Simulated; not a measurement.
Lattice parameter c (Å) of solids drawn from the class of elemental solids other than molecular ones, at two levels: PBE (PAW), and HSE06 (PAW).

```json
[
 {"solid": "hcp Re", "PBE": "4.482", "HSE06": "4.454", "shift (%)": "-0.62"},
 {"solid": "hcp Tl", "PBE": "5.646", "HSE06": "5.618", "shift (%)": "-0.50"},
 {"solid": "hcp Hf", "PBE": "5.068", "HSE06": "5.071", "shift (%)": "+0.06"},
 {"solid": "hcp Zr", "PBE": "5.169", "HSE06": "5.118", "shift (%)": "-0.99"},
 {"solid": "hcp Os", "PBE": "4.346", "HSE06": "4.302", "shift (%)": "-1.01"},
 {"solid": "hcp Zn", "PBE": "5.032", "HSE06": "5.196", "shift (%)": "+3.26"},
 {"solid": "hcp Ru", "PBE": "4.292", "HSE06": "4.236", "shift (%)": "-1.30"},
 {"solid": "hcp Mg", "PBE": "5.187", "HSE06": "5.133", "shift (%)": "-1.04"},
 {"solid": "hcp Ti", "PBE": "4.650", "HSE06": "4.643", "shift (%)": "-0.15"},
 {"solid": "double-hcp La", "PBE": "12.086", "HSE06": "12.192", "shift (%)": "+0.88"}
]
```

The shifts run from -1.30 % to +3.26 %, with a median of -0.56 %.

Of 10 rows, HSE06 is the larger in 3 and the smaller in 7.

The program's runs of these crystals have no spin polarisation. Meta-GGAs and exact exchange favour moments, which can bear on hcp Ti.

Spin–orbit coupling is left out, also for the solids with elements from indium on (hcp Re, hcp Tl, hcp Hf, hcp Os, double-hcp La); its size isn't shown.

Exact exchange on metals is sensitive to the k mesh, and HSE06 was run on coarser meshes than PBE (hcp Re and hcp Zn: 12×12×6 against 24×24×12; hcp Zr: 9×9×6 against 18×18×12). The shifts therefore hold some mesh error, and the smallest, such as that of hcp Hf, may not be resolved even in sign.

Caveats: the cell is over a tenth larger than the published one: the level's own overestimate first of all, though another phase or state, or a fault of the published cell, is possible (PBE: hcp Tl). The program's density-functional and Hartree–Fock values are scalar-relativistic unless marked +SOC, with PAW data made under PBE.

The program is a quantum-chemistry and plane-wave code.
